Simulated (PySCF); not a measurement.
Gas-phase reaction: CH₃SiF₃ + CH₃SiH + C₄H₁₀ (n-butane) → 3 CH₂CHF + 2 SiH₄

Computed with PySCF and rigid-rotor harmonic-oscillator thermochemistry at 1 bar. † marks an energy on the PBE0/def2-TZVP geometry and frequencies. MP2 freezes the core. All species are closed-shell singlets. CH₃SiH: computed as isolated molecules; such fragments, hydroxides, amides, oligomers or adducts are transient or little studied in the gas. MP2 isn't extrapolated to the basis-set limit.

MP2/def2-TZVPP† gives ΔH°(298 K) = 856 kJ.

Q: What do LDA/def2-TZVP†, r2SCAN/def2-TZVP†, MP2/def2-SVP† give?

A: LDA/def2-TZVP†: 832 kJ; r2SCAN/def2-TZVP†: 799 kJ; MP2/def2-SVP†: 788 kJ. For scale, ΔH°(298 K) is 856 kJ at this level, 813 kJ at ωB97M-V/def2-TZVP†, and runs from 563 to 856 kJ over the 18 levels computed.
